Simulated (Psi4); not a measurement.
**CH4BS (SMILES [BH]SC) at 4 levels**

Wanted: a comparison of 4 runs (UB3LYP/6-31G, UDSD-BLYP/pcseg-0, UB3LYP/cc-pVTZ, OLCCD/6-31G) of CH4BS. 

The calculation is run with Psi4 1.11.

1 further run of the same task is left out (it didn't finish).

**1. The molecule**

The species is CH4BS (7 atoms), meant as a doublet with charge 0. As SMILES, `[BH]SC`. The shape is that of a GFN2-xTB optimisation. This is one conformer, not always the lowest.

Bond lengths: B1–S2 1.700 Å, S2–C3 1.866 Å, B1–H4 1.157 Å, C3–H5 1.084 Å, C3–H6 1.084 Å, C3–H7 1.084 Å. Angles: B1–S2–C3 105.5°, S2–B1–H4 128.1°, S2–C3–H5 108.9°, S2–C3–H6 109.2°, S2–C3–H7 106.8°, H5–C3–H6 110.8°, H5–C3–H7 110.4°, H6–C3–H7 110.6°.

**2. A single-point energy at UB3LYP/6-31G (run 1)**

The input, run.py:

```python
import numpy as np
from ase.calculators.psi4 import Psi4
from ase import Atoms

atoms = Atoms(['B', 'S', 'C', 'H', 'H', 'H', 'H'], positions=[
    [-1.704520, -0.370370, -0.327470],
    [-0.280580, -0.951870, 0.395930],
    [1.000390, 0.374800, 0.113830],
    [-2.739450, -0.884260, -0.381960],
    [1.216570, 0.433990, -0.947150],
    [0.621480, 1.320500, 0.483530],
    [1.886100, 0.077210, 0.663290],
])
calc = Psi4(atoms=atoms, method='b3lyp', basis='6-31G', memory='1600MB', num_threads=1, charge=0, multiplicity=2, label='psi4-calc', reference='uks')
calc.psi4.set_options({'puream': True, 'e_convergence': 1e-09, 'd_convergence': 1e-08, 'scf_type': 'pk', 'dft_radial_points': 99, 'dft_spherical_points': 590, 'maxiter': 200})
atoms.calc = calc

print(f'energy: {atoms.get_potential_energy():.6f} eV')
```

Command:

```sh
$ python run.py
```

psi4-calc.dat:

```text
[...]
  Running in c1 symmetry.
[...]
  Nuclear repulsion =   87.016693227217090
[...]
  Multiplicity = 2
[...]
  Nalpha       = 16
  Nbeta        = 15
[...]
    Number of basis functions: 39
[...]
   @UKS iter   1:  -463.31843918295681   -2.96024e-01   1.20452e-02 DIIS/ADIIS
[...]
   @UKS iter  12:  -463.44816479064383   -1.08002e-12   5.43879e-09 DIIS
[...]
   @S^2 Observed:                7.538671430E-01
[...]
  @UKS Final Energy:  -463.44816479064383
   => Energetics <=
    Nuclear Repulsion Energy =             87.0166932272170897
    One-Electron Energy =                -808.7658898008191954
    Two-Electron Energy =                 287.8888855194445568
    DFT Exchange-Correlation Energy =     -29.5878537364862559
    Empirical Dispersion Energy =           0.0000000000000000
    VV10 Nonlocal Energy =                  0.0000000000000000
    Total Energy =                       -463.4481647906438297
[...]
 Multipole Moments:
 ------------------------------------------------------------------------------------
     Multipole            Electronic (a.u.)      Nuclear  (a.u.)        Total (a.u.)
 ------------------------------------------------------------------------------------
 L = 1.  Multiply by 2.5417464519 to convert [e a0] to [Debye]
 Dipole X            :         -2.7343304            3.2462323            0.5119018
 Dipole Y            :         -2.2100021            2.6061593            0.3961571
 Dipole Z            :          0.2885680           -0.3377306           -0.0491627
 Magnitude           :                                                    0.6491540
[...]
```

Standard output:

```text
energy: -12611.066914 eV
```

Wall time 8.7 s (1 thread of Intel Xeon 6975P-C (Granite Rapids), shared host); peak memory 0.63 GiB.

**3. A single-point energy at UDSD-BLYP/pcseg-0 (Cholesky decomposition, density fitting for correlation) (run 2)**

The input, job.in:

```
memory 1600 mb

molecule geom {
  0 2
  B
  S 1 1.699722
  C 2 1.865615 1 105.52015
  H 1 1.156777 2 128.13904 3 179.94465
  H 3 1.084397 2 108.88329 1 -67.10573
  H 3 1.083789 5 110.84376 2 -120.14279
  H 3 1.08395 6 110.62947 5 122.7703
  units angstrom
  symmetry c1
  no_reorient
  no_com
}

set basis pcseg-0
set reference uks
set scf_type cd
set freeze_core true

energy("dsd-blyp")
print_variables()
```

Command:

```sh
$ psi4 -n 1 job.in job.out
```

job.out:

```text
[...]
  Running in c1 symmetry.
[...]
  Nuclear repulsion =   87.016685052371315
[...]
  Multiplicity = 2
[...]
  Nalpha       = 16
  Nbeta        = 15
[...]
    Number of basis functions: 39
[...]
   @UKS iter   1:  -462.20855861873241   -4.86244e-01   6.07952e-03 ADIIS/DIIS
[...]
   @UKS iter  10:  -462.24901592962158   -4.58920e-09   2.55522e-07 DIIS
[...]
   @S^2 Observed:                7.565206682E-01
[...]
  @UKS Final Energy:  -462.24901592962158
   => Energetics <=
    Nuclear Repulsion Energy =             87.0166850523713151
    One-Electron Energy =                -807.3580870482239789
    Two-Electron Energy =                 267.5300508191219251
    DFT Exchange-Correlation Energy =      -9.4376647528907718
    Empirical Dispersion Energy =           0.0000000000000000
    VV10 Nonlocal Energy =                  0.0000000000000000
    Total Energy =                       -462.2490159296215779
[...]
 Multipole Moments:
 ------------------------------------------------------------------------------------
     Multipole            Electronic (a.u.)      Nuclear  (a.u.)        Total (a.u.)
 ------------------------------------------------------------------------------------
 L = 1.  Multiply by 2.5417464519 to convert [e a0] to [Debye]
 Dipole X            :          0.0015653           -0.0034792           -0.0019139
 Dipole Y            :          3.1959934           -3.8219982           -0.6260048
 Dipole Z            :         -1.5277671            1.6841831            0.1564160
 Magnitude           :                                                    0.6452532
[...]
```

It took 3.3 s on 1 thread of Intel Xeon 6975P-C (Granite Rapids), shared host; peak memory 0.35 GiB.

Run 3 isn't shown in full; the table further down has it.

**4. The energy at OLCCD/6-31G (run 4)**

The input, ch4bs.dat:

```
memory 1600 mb

molecule geom {
  0 2
  B     -3.22107597    -0.69989786    -0.61882861
  S     -0.53021936    -1.79877361     0.74819926
  C      1.89046312     0.70826935     0.21510752
  H     -5.17681023    -1.67100922    -0.72179979
  H      2.29898411     0.82012224    -1.78985410
  H      1.17442699     2.49538335     0.91373927
  H      3.56421244     0.14590575     1.25343644
  units bohr
  no_reorient
  no_com
}

set globals {
  basis 6-31G
  reference uhf
  scf_type pk
  cc_type conv
}

energy_value, wavefunction = energy('olccd', return_wfn=True)
```

Command:

```sh
$ psi4 ch4bs.dat ch4bs.out -n 1
```

ch4bs.out:

```text
[...]
  Running in c1 symmetry.
[...]
  Nuclear repulsion =   87.016693282708445
[...]
  Multiplicity = 2
[...]
  Nalpha       = 16
  Nbeta        = 15
[...]
    Number of basis functions: 39
[...]
   @UHF iter   1:  -462.23681514455114   -6.21052e-01   5.01347e-03 ADIIS/DIIS
[...]
   @UHF iter  14:  -462.27907483606168   -1.59162e-12   8.36217e-09 DIIS
[...]
   @S^2 Observed:                7.611748082E-01
[...]
  @UHF Final Energy:  -462.27907483606168
   => Energetics <=
    Nuclear Repulsion Energy =             87.0166932827084452
    One-Electron Energy =                -808.4076724101714717
    Two-Electron Energy =                 259.1119042914012880
    Total Energy =                       -462.2790748360616817
  UHF NO Occupations:
  HONO-2 :   14  A 1.9980795
  HONO-1 :   15  A 1.9972407
[...]
 Multipole Moments:
 ------------------------------------------------------------------------------------
     Multipole            Electronic (a.u.)      Nuclear  (a.u.)        Total (a.u.)
 ------------------------------------------------------------------------------------
 L = 1.  Multiply by 2.5417464519 to convert [e a0] to [Debye]
 Dipole X            :         11.7870710          -11.3852976            0.4017734
 Dipole Y            :         26.7803663          -26.2398488            0.5405174
 Dipole Z            :         -9.9773206            9.8232121           -0.1541085
 Magnitude           :                                                    0.6908910
[...]
	SCS-MP2 Total Energy (a.u.)        :  -462.47349296978314
	SOS-MP2 Total Energy (a.u.)        :  -462.47524925371334
	SCSN-MP2 Total Energy (a.u.)       :  -462.34947865115714
[...]
	SOS-PI-MP2 Total Energy (a.u.)     :  -462.49033959353261
[...]
	MP2 Total Energy (a.u.)            :  -462.46998040192278
[...]
```

Wall time 6.3 s (1 thread of Intel Xeon 6975P-C (Granite Rapids), shared host); peak memory 0.21 GiB.

**5. Overview of the runs**

| run | level | integrals | integral approximation | energy (Eh) | HOMO energy (eV) | LUMO energy (eV) | ⟨S²⟩ | wall time |
| --- | --- | --- | --- | --- | --- | --- | --- | --- |
| 1 | UB3LYP/6-31G | pk | none | -463.448165 | -5.15 | -1.48 | 0.754 | 8.7 s |
| 2 | UDSD-BLYP/pcseg-0 (Cholesky decomposition, density fitting for correlation) | cd | Cholesky | -462.353912 | -7.83 | 0.87 | 0.757 | 3.3 s |
| 3 | UB3LYP/cc-pVTZ | pk | none | -463.558957 | -5.38 | -2.01 | 0.754 | 77 s |
| 4 | OLCCD/6-31G | pk | none | -462.506769 | -8.74 | 2.54 | 0.761 | 6.3 s |

**6. What came out**

```
                                                         quantity          value
                                              run 4: total energy  -462.50677 Eh
run 4: HOMO energy (Hartree–Fock orbitals) (highest over α and β)       -8.74 eV
 run 4: LUMO energy (Hartree–Fock orbitals) (lowest over α and β)        2.54 eV
                                        run 4: correlation energy     -227.7 mEh
                         run 4: ⟨S²⟩ of the reference determinant          0.761
```

In words: Totals of different functionals can't be ranked against each other. All runs together took 95 s, the longest 77 s.
